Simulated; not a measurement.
in.yaml

```yaml
crystal:
  periodic: [false, false, false]
  atoms:
    - {symbol: Si, position_ang: [0.000000, -0.112883, 0.042287]}
    - {symbol: H, position_ang: [0.000000, 2.190982, -2.310595]}
    - {symbol: H, position_ang: [0.000000, 0.954421, 1.132299]}
basis:
  gaussian: {orbitals: aug-cc-pVDZ, fitting: {mean_field: def2-universal-jkfit}}
hamiltonian: {xc: pbe}
correlation: {method: sc_nevpt2, electrons: outside_noble_gas, active_space: {window: {electrons: 2, orbitals: 2}}}
accuracy: high
```

```sh
$ dft run in.yaml --threads 1 --pin off --events-out ev --progress --plain --max-ram 2393MiB
```

**Question.** One thing in this input was set wrong on purpose, beside settings that are merely unusual. What is the gravest fault, and what does the program do?

**Answer.** Active space on a functional. How the run ends: refused.
```
Error: invalid value for `correlation.active_space`: it starts from restricted Hartree–Fock orbitals; set hamiltonian.xc: hf without magnetization.spin_polarized
```

The calculation behind this (3 atoms in its input) lasted 0.03 s of wall time on one thread of Arm Neoverse V1. The host was shared, so the time is rough. The program was a development build.
